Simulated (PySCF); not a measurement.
**BLYP/def2-TZVPPD run of [NO2]+ (SMILES O=[N+]=O)**

Aim: the vertical singlet–triplet gap of [NO2]+ at BLYP/def2-TZVPPD, from 2 runs. 

The calculation is run with PySCF 2.14.0.

1 further run of the same task is left out (set aside as unsound or not needed). Runs told in other sessions of the task aren't counted.

**1. The structure to begin with**

The species is [NO2]+ (3 atoms), meant as a singlet with charge +1. SMILES: `O=[N+]=O`. The shape is that of a GFN2-xTB optimisation.

Bond lengths: O1–N2 1.091 Å, N2–O3 1.091 Å. Angles: O1–N2–O3 180.0°.

**2. A single-point energy at BLYP/def2-TZVPPD**

Contents of run.py:

```python
from pyscf import gto, dft

mol = gto.M(
    atom='''
O     -1.064294     1.721900    -0.389284
N     -0.000019    -0.000019     0.000000
O      1.064313    -1.721881     0.389284
''',
    max_memory=1860,
    charge=1,
    unit='bohr',
    basis='def2-tzvppd',
    spin=0,
    verbose=4,
)

mf = dft.RKS(mol)
mf.xc = 'blyp'
mf.conv_tol = 1e-10
mf.grids.level = 5
mf.kernel()
if not mf.converged:
    mf = mf.newton().run(mf.mo_coeff, mf.mo_occ)

e_tot = mf.e_tot
print('E = %.10f Eh' % e_tot)
```

Launch:

```bash
$ OMP_NUM_THREADS=1 python run.py
```

Log:

```text
PySCF version 2.14.0

[INPUT] num. atoms = 3
[INPUT] num. electrons = 22
[INPUT] charge = 1
[INPUT] spin (= nelec alpha-beta = 2S) = 0
[INPUT] symmetry False subgroup None
[INPUT] Mole.unit = bohr
[INPUT] Symbol           X                Y                Z      unit          X                Y                Z       unit  Magmom
[INPUT]  1 O     -0.563200130519   0.911190239483  -0.206000221376 AA   -1.064294000000   1.721900000000  -0.389284000000 Bohr   0.0
[INPUT]  2 N     -0.000010054367  -0.000010054367   0.000000000000 AA   -0.000019000000  -0.000019000000   0.000000000000 Bohr   0.0
[INPUT]  3 O      0.563210184886  -0.911180185116   0.206000221376 AA    1.064313000000  -1.721881000000   0.389284000000 Bohr   0.0

nuclear repulsion = 69.856910147394
number of shells = 41
number of NR pGTOs = 162
number of NR cGTOs = 117
basis = def2-tzvppd
ecp = {}

[... 55 lines left out ...]
converged SCF energy = -204.809617918526
E = -204.8096179185 Eh
```

Run time: 10 s. Hardware: 1 thread of Arm Neoverse V2, shared host; peak memory 0.61 GiB.

**3. The triplet**

Contents of run.py:

```python
from pyscf import gto, dft

molecule = gto.Mole()
molecule.atom = '''
O     -1.064294     1.721900    -0.389284
N     -0.000019    -0.000019     0.000000
O      1.064313    -1.721881     0.389284
'''
molecule.basis = 'def2-tzvppd'
molecule.charge = 1
molecule.verbose = 3
molecule.unit = 'bohr'
molecule.max_memory = 1860
molecule.spin = 2
molecule.build()

calc0 = dft.UKS(molecule)
calc0.xc = 'blyp'
calc0.grids.level = 5
calc0.conv_tol = 1e-10
calc0.kernel()
if not calc0.converged:
    calc0 = calc0.newton().run(calc0.mo_coeff, calc0.mo_occ)

e_tot = calc0.e_tot
print('Final energy', e_tot)
```

Launch:

```bash
$ OMP_NUM_THREADS=1 python run.py
```

Log:

```text
WARN: HOMO -0.0577092684430463 >= LUMO -0.40131185896137

WARN: HOMO -0.531292877317541 >= LUMO -0.695885928907827

WARN: HOMO -0.475889218824884 >= LUMO -0.698461623939704

WARN: HOMO -0.44888809385672 >= LUMO -0.664767553099034

WARN: HOMO -0.454509841238756 >= LUMO -0.669290725569353

WARN: HOMO -0.453933897995973 >= LUMO -0.668328816600539

WARN: HOMO -0.454123871344419 >= LUMO -0.668453223015486

WARN: HOMO -0.454145039896854 >= LUMO -0.668469396491609

WARN: HOMO -0.454115140750511 >= LUMO -0.668453969386625

WARN: HOMO -0.454109252503466 >= LUMO -0.668448392627908

WARN: HOMO -0.454111414460375 >= LUMO -0.668450287517304

WARN: HOMO -0.454111544550928 >= LUMO -0.668450679455173

converged SCF energy = -204.558182946201  <S^2> = 2.0032313  2S+1 = 3.0021534
Final energy -204.55818294620093
```

Wall time 20 s (1 thread of Arm Neoverse V2, shared host); peak memory 0.62 GiB.

**4. Results**

Level: BLYP/def2-TZVPPD.

```
                                        quantity          value
                           singlet: total energy  -204.80962 Eh
                            singlet: HOMO energy      -19.47 eV
                            singlet: LUMO energy      -11.56 eV
                          singlet: HOMO–LUMO gap        7.92 eV
                           triplet: total energy  -204.55818 Eh
     triplet: HOMO energy (highest over α and β)      -12.36 eV
                                   triplet: ⟨S²⟩          2.003
vertical energy of the triplet above the singlet       6.842 eV
```

**Reading.** At this shape the triplet lies 6.84 eV (158 kcal/mol) above the singlet.
